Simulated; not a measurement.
Rhombohedral A7 Sb was calculated with LDA (PAW).

Run with plane-wave cutoff 520 eV, 18×18×18 k mesh, Fermi–Dirac smearing of width 0.0864 eV, scalar-relativistic PAW data made under PBE.

Computed at the level's own relaxed cell.

```
Sb
1.0
    2.14636     1.23920     3.65120
   -2.14636     1.23920     3.65120
    0.00000    -2.47840     3.65120
Sb
2
Cartesian
  0.00000   0.00000   8.36636
  0.00000   0.00000   2.58725
```

Question: Give the elastic tensor (Voigt notation, GPa, ions relaxed, in the Cartesian axes of the cell as printed).

Answer: 
```
  100.4    29.9    29.8   -23.7     0.0     0.0
   29.9   100.4    29.8    23.7     0.0     0.0
   29.8    29.8    54.9     0.0     0.0     0.0
  -23.7    23.7     0.0    41.7     0.0     0.0
    0.0     0.0     0.0     0.0    41.7   -23.7
    0.0     0.0     0.0     0.0   -23.7    35.3
```

Static lattice: no zero-point or thermal effects.
